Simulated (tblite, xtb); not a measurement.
CHO (SMILES [CH-]=O), charge -1, singlet, at the geometry of the source list. Base run: GFN1-xTB (xtb).

The xtb input:
```
$ xtb mol.xyz --gfn 1 --chrg -1 --json

# file mol.xyz
3

O      0.00000000     0.31146300     1.00926000
C      0.00000000     0.31146300    -0.21085500
H      0.00000000    -0.62292700    -0.79840500
```

Programs used: tblite, xtb; a row that names a program was run with it.

The base run was repeated with changes; each row names its change, and settings that it needs were set with it.

```json
[
 {"change": "base", "ΔE vs base (mEh)": "0.000", "HOMO-LUMO gap (eV)": "1.83", "SCF cycles": "8"},
 {"change": "program = tblite; method = gfn1; option = (--etemp, 2000)", "ΔE vs base (mEh)": "-0.126", "HOMO-LUMO gap (eV)": "-", "SCF cycles": "-"},
 {"change": "alpb = dmf", "ΔE vs base (mEh)": "-97.947", "HOMO-LUMO gap (eV)": "1.83", "SCF cycles": "9"},
 {"change": "program = tblite; method = gfn1", "ΔE vs base (mEh)": "0.000", "HOMO-LUMO gap (eV)": "-", "SCF cycles": "-"},
 {"change": "etemp = 10000", "ΔE vs base (mEh)": "-38.092", "HOMO-LUMO gap (eV)": "1.84", "SCF cycles": "8"}
]
```

ALPB and GBSA are two models with their own fitted parameters for each solvent, which aren't always the measured dielectric constant.
